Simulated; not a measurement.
# Reading a saddle point

A first-order saddle point of CH6FSi, doublet, PBE0-D4/def2-TZVP, with one imaginary mode of 1145i cm⁻¹:

F1  (-1.040, -0.325, 1.571)
Si2  (-0.338, -0.712, -0.238)
C3  (0.786, 0.731, -0.589)
H4  (-1.353, 0.010, 2.581)
H5  (-1.492, -0.790, -1.166)
H6  (0.380, -2.008, -0.178)
H7  (0.226, 1.668, -0.559)
H8  (1.248, 0.641, -1.576)
H9  (1.582, 0.786, 0.156)
(Å)

Program: an electronic-structure code. Basis: def2-TZVPP and def2-QZVPP. Cores are frozen in the correlated methods; orbitals are unrestricted. Extrapolation: Hartree–Fock as exp(−7.88 √X), correlation as X^−2.97.

Task: Which contacts change along the imaginary mode, and what lies on either side? (A judgement: the text doesn't fix the answer.)

Result: Computed: The step is CH₅FSi ([CH3][SiH2][F]) + H → CH₅Si ([CH3][SiH2]) + HF, with the molecules in contact on both sides. Shortening one way: F1–H4; lengthening the same way: F1–Si2.
```
  pair  one side (Å)  saddle (Å)  other side (Å)
 F1–H4          3.32        1.11            0.94
F1–Si2          1.60        1.98            3.35
```

Task: Which side is lower, and how far does the saddle lie above each? (An estimate is asked for; the value comes from the calculation.)

Result: The calculation gives: The side with F1–Si2 short is lower by 55.9 kJ/mol; the saddle lies 198.1 kJ/mol above it and 142.2 kJ/mol above the other (CCSD(T) at an estimated basis limit (MP2 extrapolated from triple and quadruple zeta, plus CCSD(T) − MP2 in triple zeta); electronic energies).

The T1 diagnostic stays at or below 0.024. ⟨S²⟩ of the unrestricted Hartree–Fock references: 0.75 to 0.77 (a pure state has 0.75).

Radical steps of this kind take place in plasma deposition and etching.

Labels in which every atom is bracketed show which atoms are joined, not bond orders.

For scale, one of the runs: CCSD(T)/def2-TZVPP, 188 basis functions (an equivalent command: `dft run in.yaml --threads 4`). The run took 100 s on 4 CPU threads (shared host), with 5 GiB of host memory at its peak.
